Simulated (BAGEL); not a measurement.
**C5H8 (cis-1,3-Pentadiene): the vertical energy of the triplet above the singlet from total energies**

The species is C5H8 (13 atoms), meant as a singlet with charge 0. As SMILES, `C=C/C=C\C`. Geometry: relaxed at PBE0-D4/def2-TZVP. This is one conformer, not always the lowest.

```xyz
13

C    -0.0877    1.0891   -2.2248
C     0.1906    0.4873   -1.0681
C    -0.8103    0.1592   -0.0745
C    -0.6009   -0.4414    1.1019
C     0.6969   -0.9092    1.6612
H    -1.1040    1.3693   -2.4836
H     0.6863    1.3202   -2.9461
H     1.2226    0.2259   -0.8529
H    -1.8304    0.4376   -0.3289
H    -1.4693   -0.6147    1.7330
H     0.6636   -1.9848    1.8632
H     0.9014   -0.4207    2.6195
H     1.5414   -0.7178    1.0001
```

Both states at this one shape; open shells run unrestricted unless said. 1 Eh = 27.2114 eV.

```
                                                                level  program  singlet C5H8 (Eh)  triplet C5H8 (Eh)
HF/pcseg-1 (density fitting with tzvpp-jkfit), open shells restricted    BAGEL        -193.907763        -193.795681
                        HF/cc-pVTZ (density fitting with tzvpp-jkfit)    BAGEL        -194.026737        -193.923506
```

Task: Work out the vertical gap, second state less first, at each level.

Result: 
1. HF/pcseg-1 (density fitting with tzvpp-jkfit), open shells restricted: -193.795681 − (-193.907763) = 0.112082 Eh = 3.05 eV.
2. HF/cc-pVTZ (density fitting with tzvpp-jkfit): -193.923506 − (-194.026737) = 0.103231 Eh = 2.81 eV.

No measured value is set beside it here; the levels span 2.81 to 3.05 eV.

Cost: 4 timed runs behind this (inputs of 13 atoms) needed 1.6 to 14 s of wall time each, on one thread of Intel Xeon at 2.3 GHz. Launch command of the longest: `BAGEL_NUM_THREADS=1 BAGEL input.json > input.out`. The hosts were shared with other jobs, which can slow a run.
